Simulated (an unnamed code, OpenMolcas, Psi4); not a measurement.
**C3H4F2 (SMILES C/C(F)=C/F): methods side by side**

The species is C3H4F2 (9 atoms), meant as a singlet with charge 0. SMILES: `C/C(F)=C/F`. The coordinates come from a PBE0-D4/def2-TZVP relaxation.

Each level gives the HOMO–LUMO gap (eV). The values are calculated.

```json
{"level": "SVWN5/def2-SVP", "kind": "LDA", "program": "OpenMolcas", "value (eV)": "5.44"}
{"level": "BLYP/def2-SVP", "kind": "GGA", "program": "OpenMolcas", "value (eV)": "5.47"}
{"level": "r2SCAN/def2-SVP", "kind": "meta-GGA", "program": "unnamed code", "value (eV)": "5.97", "CPU time": "4.6 s"}
{"level": "B3LYP-D3(BJ)/def2-SVP (density fitting)", "kind": "global hybrid", "program": "Psi4", "value (eV)": "7.37"}
{"level": "B3LYP/def2-SVP", "kind": "global hybrid", "program": "unnamed code", "value (eV)": "7.36", "CPU time": "3.4 s"}
{"level": "BHLYP/def2-SVP", "kind": "global hybrid", "program": "unnamed code", "value (eV)": "10.21", "CPU time": "3.6 s"}
{"level": "r2SCAN0/def2-SVP", "kind": "hybrid meta-GGA", "program": "unnamed code", "value (eV)": "8.17", "CPU time": "5.7 s"}
{"level": "CAM-B3LYP/def2-SVP", "kind": "range-separated hybrid", "program": "unnamed code", "value (eV)": "10.40", "CPU time": "3.4 s"}
```

The values span 5.44 to 10.40 eV. Orbital gaps aren't excitation energies; they tend to grow with the share of exact exchange. Times are those of the runs behind each value, whatever else they computed, on shared processors of several kinds: orders of magnitude only.

Hardware for the timed runs behind this: one thread of various AMD EPYC, Arm Neoverse and Intel Xeon processors. The hosts were shared with other jobs. The unnamed code was a development build.
